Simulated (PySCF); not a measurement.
One ligand Y is varied and pulled off as a radical: Zn(OCH3)1–Y. Gas-phase values, no solvent. One relaxed conformer stands for each flexible species; it need not be the lowest. Multiplicities are imposed; where one is given, others were not computed. Quantity: electronic energy of homolysis of the metal–ligand bond (relaxed doublet parts, no counterpoise, zero-point or spin–orbit term). Level 1: PBE-D3(BJ)/def2-TZVP // BP86-D3(BJ)/def2-SVP (PySCF). Level 2: TPSSh-D3(BJ)/def2-TZVP // BP86-D3(BJ)/def2-SVP (PySCF).

```json
[
 {"case": "N(CH3)2: [Zn(OCH3)(N(CH3)2)]", "level 1 (kcal/mol)": "64.7", "level 2 (kcal/mol)": "63.6"},
 {"case": "CH3: [Zn(OCH3)(CH3)]", "level 1 (kcal/mol)": "75.4", "level 2 (kcal/mol)": "72.4"},
 {"case": "OCH3: [Zn(OCH3)2]", "level 1 (kcal/mol)": "79.1", "level 2 (kcal/mol)": "withheld"},
 {"case": "NH2: [Zn(OCH3)(NH2)]", "level 1 (kcal/mol)": "83.5", "level 2 (kcal/mol)": "80.0"},
 {"case": "SH: [Zn(OCH3)(SH)]", "level 1 (kcal/mol)": "83.9", "level 2 (kcal/mol)": "83.1"}
]
```

Problem. Fit level 2 = a + b·x to the 4 complete rows by least squares, with x = level 1 in kcal/mol. Give a, b and the rms residual, and predict the withheld value.

Solution. Means of the 4 rows: x̄ = 76.875, ȳ = 74.775 kcal/mol. Σ(x − x̄)² = 243.65 and Σ(x − x̄)(y − ȳ) = 232.66, so b = 0.955 and a = ȳ − b·x̄ = 1.36 kcal/mol. The rms residual is 1.11 kcal/mol. At x = 79.1 the line gives 76.9 kcal/mol. The run for OCH3: [Zn(OCH3)2] gave 78.8 kcal/mol, so the line is off by 1.9 kcal/mol, within twice the rms residual.

Codes: PySCF.
